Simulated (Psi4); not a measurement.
**BCl (SMILES [B]Cl): MN15/6-311+G(d,p) (sweep point 5)**

What is the vertical electron affinity of BCl at MN15/6-311+G** (sweep point 5)? 

Program for the calculation: Psi4 1.11.

4 further runs of the same task are left out: 4 set aside as unsound or not needed.

### 1 The structure to begin with

BCl: 2 atoms, total charge 0, spin state singlet. SMILES: `[B]Cl`. The shape is that of a PBE0-D4/def2-TZVP optimisation.

Bond lengths: B1–Cl2 1.718 Å.

### 2 The energy at MN15/6-311+G(d,p) (sweep point 5)

File bcl.inp:

```
memory 1.6 GB

molecule mol {
  0 1
  B      0.00000000     0.00000000    -0.13163832
  Cl     0.00000000     0.00000000     3.11462770
  units au
  symmetry c1
}

set globals {
  basis                6-311+G**
  puream               true
  scf_type             pk
  dft_radial_points    75
  dft_spherical_points 302
}

energy("mn15")
print_variables()
```

Run with:

```
$ psi4 -i bcl.inp -o bcl.out -n 1
```

bcl.out:

```text
[...]
  Running in c1 symmetry.
[...]
  Nuclear repulsion =   26.183929313346905
[...]
  Multiplicity = 1
[...]
  Nalpha       = 11
  Nbeta        = 11
[...]
    Number of basis functions: 52
[...]
   @RKS iter   1:  -484.87595449823135   -3.49117e-01   3.93259e-03 DIIS/ADIIS
[...]
   @RKS iter   7:  -484.89346046398691   -8.34346e-08   3.72640e-07 DIIS
[...]
    Orbital Energies [Eh]
    ---------------------
    Doubly Occupied:
       1A   -100.450376     2A     -9.254078     3A     -7.272183
       4A     -7.267799     5A     -7.267799     6A     -6.799769
       7A     -0.925157     8A     -0.551330     9A     -0.434664
      10A     -0.434664    11A     -0.300896
[...]
  @RKS Final Energy:  -484.89346046398691
   => Energetics <=
    Nuclear Repulsion Energy =             26.1839293133469049
    One-Electron Energy =                -719.4206869947713585
    Two-Electron Energy =                 226.6580459515359394
    DFT Exchange-Correlation Energy =     -18.3147487340984583
    Empirical Dispersion Energy =           0.0000000000000000
    VV10 Nonlocal Energy =                  0.0000000000000000
    Total Energy =                       -484.8934604639870258
[...]
 Multipole Moments:
 ------------------------------------------------------------------------------------
     Multipole            Electronic (a.u.)      Nuclear  (a.u.)        Total (a.u.)
 ------------------------------------------------------------------------------------
 L = 1.  Multiply by 2.5417464519 to convert [e a0] to [Debye]
 Dipole X            :         -0.0000000            0.0000000           -0.0000000
 Dipole Y            :         -0.0000000            0.0000000           -0.0000000
 Dipole Z            :         -0.3437385            0.8694190            0.5256805
 Magnitude           :                                                    0.5256805
[...]
```

Wall time 5.1 s (1 thread of Intel Xeon at 2.70GHz, shared host); peak memory 0.35 GiB.

### 3 The doublet anion

File bcl.dat:

```
memory 1600 mb

molecule molecule1 {
  -1 2
  B      0.00000000     0.00000000    -0.13163832
  Cl     0.00000000     0.00000000     3.11462770
  units au
  symmetry c1
}

set {
  basis 6-311+G**
  reference uks
  puream true
  scf_type pk
  dft_radial_points 75
  dft_spherical_points 302
  maxiter 100
}

e, wfn = energy("mn15", return_wfn=True)
print_variables()
```

Run with:

```
$ psi4 -n 1 bcl.dat bcl.out
```

bcl.out:

```text
[...]
  Running in c1 symmetry.
[...]
  Nuclear repulsion =   26.183929313346905
[...]
  Multiplicity = 2
[...]
  Nalpha       = 12
  Nbeta        = 11
[...]
    Number of basis functions: 52
[...]
   @UKS iter   1:  -484.76562011164697   -2.38782e-01   7.29641e-03 DIIS/ADIIS
[...]
   @UKS iter   9:  -484.88256367025195   -1.06338e-07   8.38737e-07 DIIS
[...]
   @S^2 Observed:                7.551999475E-01
[...]
    Orbital Energies [Eh]
    ---------------------
    Alpha Occupied:
       1A   -100.221220     2A     -9.025960     3A     -7.044315
       4A     -7.040724     5A     -7.038051     6A     -6.523655
       7A     -0.699337     8A     -0.327627     9A     -0.219240
      10A     -0.217918    11A     -0.071769    12A      0.063935
    Alpha Virtual:
      13A      0.157865    14A      0.172380    15A      0.198029
      16A      0.198674    17A      0.224798    18A      0.246470
      19A      0.273575    20A      0.276123    21A      0.329923
      22A      0.374097    23A      0.561269    24A      0.575795
      25A      0.594973    26A      0.663139    27A      0.670600
[...]
  @UKS Final Energy:  -484.88256367025195
   => Energetics <=
    Nuclear Repulsion Energy =             26.1839293133469049
    One-Electron Energy =                -724.4868852090336304
    Two-Electron Energy =                 231.8532160014409840
    DFT Exchange-Correlation Energy =     -18.4328237760061562
    Empirical Dispersion Energy =           0.0000000000000000
    VV10 Nonlocal Energy =                  0.0000000000000000
    Total Energy =                       -484.8825636702519546
[...]
 Multipole Moments:
 ------------------------------------------------------------------------------------
     Multipole            Electronic (a.u.)      Nuclear  (a.u.)        Total (a.u.)
 ------------------------------------------------------------------------------------
 L = 1.  Multiply by 2.5417464519 to convert [e a0] to [Debye]
 Dipole X            :         -0.0000000            0.0000000           -0.0000000
 Dipole Y            :         -0.0000000            0.0000000           -0.0000000
 Dipole Z            :          1.9614344            0.8694190            2.8308534
 Magnitude           :                                                    2.8308534
[...]
```

It took 7.2 s on 1 thread of Intel Xeon at 2.70GHz, shared host; peak memory 0.35 GiB.

### 4 Results

At MN15/6-311+G** (sweep point 5):

| quantity | value |
| --- | --- |
| singlet BCl: total energy | -484.89346 Eh |
| singlet BCl: dipole moment | 1.34 D |
| singlet BCl: HOMO energy | -8.19 eV |
| singlet BCl: LUMO energy | -1.25 eV |
| singlet BCl: HOMO–LUMO gap | 6.94 eV |
| doublet anion: total energy | -484.88256 Eh |
| doublet anion: HOMO energy (highest over α and β) | 1.74 eV |
| doublet anion: LUMO energy (lowest over α and β) | 4.30 eV |
| doublet anion: ⟨S²⟩ | 0.755 |
| vertical electron affinity (to the doublet anion) | -0.297 eV |

**Reading.** The anion lies 0.30 eV (6.8 kcal/mol) above the neutral: the electron isn't bound at this level, and such a value depends on the basis. The HOMO (doublet anion) lies at positive energy, 1.74 eV; only total energies tell whether the electron is bound.
